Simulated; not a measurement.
Input file for the program: R-CCSD(T)/cc-pVQZ on CHN (SMILES [C-]#[NH+]).

Input:
```yaml
crystal:
  periodic: [false, false, false]
  atoms:
    - {symbol: C, position_ang: [1.10850573, -0.00145659, 0.00000000]}
    - {symbol: N, position_ang: [-0.05553633, -0.00001724, -0.00000000]}
    - {symbol: H, position_ang: [-1.05296941, 0.00147382, 0.00000000]}
basis:
  gaussian:
    orbitals: cc-pVQZ
magnetization: {spin_polarized: false}
correlation: {method: ccsd_t, electrons: outside_noble_gas}
scf: {lower_state_search: off}
```

Give the final energy of this run.

-93.2775 hartree (reference determinant -92.8992, T1 diagnostic 0.016).

How many basis functions does it have, and what does it roughly cost on one machine?

140 functions; very roughly 6 core-seconds.
